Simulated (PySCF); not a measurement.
**CH5Si (SMILES C[SiH2]): levels of theory compared**

We compute a comparison of 6 runs (U-r2SCAN/STO-6G, U-wB97X-V/STO-6G, UB2PLYP/STO-6G, UPBE0/STO-6G, UMP2/STO-6G, FCI/STO-6G) of CH5Si. 

The calculation is run with PySCF 2.14.0.

5 further runs of the same task are left out: 1 that didn't finish, 4 set aside as unsound or not needed.

## Step 1: The structure to begin with

The species is CH5Si (7 atoms), meant as a doublet with charge 0. As SMILES, `C[SiH2]`. The C1–H4 distance was set to 1.310 Å, away from the relaxed value.

Bond lengths: C1–Si2 1.875 Å, C1–H3 1.094 Å, C1–H5 1.092 Å, Si2–H6 1.491 Å, Si2–H7 1.490 Å. Angles: C1–Si2–H6 111.8°, C1–Si2–H7 111.8°, Si2–C1–H3 110.5°, Si2–C1–H5 110.8°, H6–Si2–H7 109.5°, H3–C1–H5 108.2°. A long bond or contact: C1–H4 1.310 Å.

## Step 2: The energy at U-r2SCAN/STO-6G (run 1)

Input file job.py:

```python
from pyscf import gto, dft

mol = gto.M(
    atom='''
C     -0.286967    -0.687175     0.010337
Si     0.011833     1.150825     0.229137
H     -0.369167    -0.938875    -1.051463
H      0.699200    -1.383300     0.519500
H     -1.211467    -0.991675     0.504637
H     -1.115867     1.962425    -0.310563
H      1.286233     1.584025    -0.410863
''',
    spin=1,
    max_memory=1860,
    verbose=4,
    basis='sto-6g',
)

mf = dft.UKS(mol, xc='r2scan')
mf.conv_tol = 1e-10
mf.grids.level = 5
mf.kernel()
if not mf.converged:
    mf = mf.newton().run(mf.mo_coeff, mf.mo_occ)

energy = mf.e_tot
print('Final energy', energy)
```

The run is started by

```sh
$ OMP_NUM_THREADS=1 python job.py
```

What it wrote:

```text
PySCF version 2.14.0

[... 59 lines left out ...]
WARN: HOMO -0.105050595157991 >= LUMO -0.105050595157992
[... 42 lines left out ...]
converged SCF energy = -329.333123103416  <S^2> = 0.75138226  2S+1 = 2.0013818
Final energy -329.3331231034165
```

Wall time 8.4 s (1 thread of Intel Xeon Platinum 8488C (Sapphire Rapids), shared host); peak memory 0.24 GiB.

## Step 3: The energy at U-wB97X-V/STO-6G (run 2)

Input file input.py:

```python
from pyscf import gto, dft

mol = gto.M(
    atom='''
C     -0.542289    -1.298573     0.019534
Si     0.022361     2.174744     0.433006
H     -0.697625    -1.774217    -1.986977
H      1.321297    -2.614058     0.981713
H     -2.289341    -1.873994     0.953626
H     -2.108683     3.708446    -0.586879
H      2.430628     2.993373    -0.776419
''',
    basis='sto-6g',
    max_memory=1860,
    spin=1,
    verbose=3,
    unit='bohr',
)

mf = dft.UKS(mol)
mf.xc = 'wb97x-v'
mf.nlcgrids.level = 1
mf.grids.level = 5
mf.conv_tol = 1e-10
mf.kernel()
if not mf.converged:
    mf = mf.newton().run(mf.mo_coeff, mf.mo_occ)

energy = mf.e_tot
print('E = %.10f Eh' % energy)
```

The run is started by

```sh
$ OMP_NUM_THREADS=1 python input.py
```

What it wrote:

```text
WARN: HOMO -0.0624075067931945 >= LUMO -0.0624075067931941

converged SCF energy = -329.319359459559  <S^2> = 0.75039963  2S+1 = 2.0003996
E = -329.3193594596 Eh
```

Wall time 32 s (1 thread of Intel Xeon Platinum 8488C (Sapphire Rapids), shared host); peak memory 0.21 GiB.

Runs 3 to 5 aren't shown in full; the table further down has their settings and results.

## Step 4: A single-point energy at FCI/STO-6G (run 6)

Input file input.py:

```python
from pyscf import gto, mcscf

system = gto.M(
    atom=[
    ('C', (-0.286967, -0.687175, 0.010337)),
    ('Si', (0.011833, 1.150825, 0.229137)),
    ('H', (-0.369167, -0.938875, -1.051463)),
    ('H', (0.699200, -1.383300, 0.519500)),
    ('H', (-1.211467, -0.991675, 0.504637)),
    ('H', (-1.115867, 1.962425, -0.310563)),
    ('H', (1.286233, 1.584025, -0.410863)),
],
    max_memory=1860,
    spin=1,
    verbose=3,
    basis='sto-6g',
)

mf = system.ROHF()
mf.conv_tol = 1e-10
mf.kernel()
if not mf.converged:
    mf = mf.newton().run(mf.mo_coeff, mf.mo_occ)

cas = mcscf.CASCI(mf, mf.mo_coeff.shape[-1] - 6, (system.nelec[0] - 6, system.nelec[1] - 6))  # full CI above the frozen core
cas.fix_spin_(ss=0.75)
cas.kernel()
etot = cas.e_tot
print('E = %.10f Eh' % etot)
```

The run is started by

```sh
$ OMP_NUM_THREADS=1 python input.py
```

What it wrote:

```text
converged SCF energy = -328.505231175667
CASCI E = -328.637738901270  E(CI) = -30.9118056246762  S^2 = 0.7500000
E = -328.6377389013 Eh
```

It took 33 s on 1 thread of Intel Xeon Platinum 8488C (Sapphire Rapids), shared host; peak memory 0.71 GiB.

## Step 5: The series

```
run             level  nlc grid  frozen core orbitals  energy (Eh)  dipole moment (D) of the reference  HOMO energy (eV)  LUMO energy (eV)  wall time
  1   U-r2SCAN/STO-6G         –                     –  -329.333123                                0.47             -2.11              1.16      8.4 s
  2  U-wB97X-V/STO-6G         1                     –  -329.319359                                0.44             -5.37              3.78       32 s
  3    UB2PLYP/STO-6G         –                     6  -329.142558                                0.53             -4.25              3.31      6.3 s
  4      UPBE0/STO-6G         –                     –  -329.202006                                0.42             -3.04              1.72      5.7 s
  5       UMP2/STO-6G         –                     6  -328.598942                                0.67             -6.38              6.65     0.86 s
  6        FCI/STO-6G         –                     6  -328.637739                                0.66                 –                 –       33 s
```

## Step 6: Results

| quantity | value |
| --- | --- |
| run 6: total energy | -328.63774 Eh |
| run 6: dipole moment (Hartree–Fock density) | 0.66 D |
| run 6: correlation energy (6 core orbitals frozen) | -132.5 mEh |

Against full CI in this basis: UMP2 +38.8 mEh. Over runs 1, 2, 3, 4 the dipole moment (its size) runs from 0.42 D (UPBE0/STO-6G) to 0.53 D (UB2PLYP/STO-6G). A double hybrid's value is that of its SCF part. Totals of different functionals can't be ranked against each other. In runs 1, 2, 3, 4, 5, 6 the basis is minimal, so the values are rough. All runs together took 87 s, the longest 33 s.
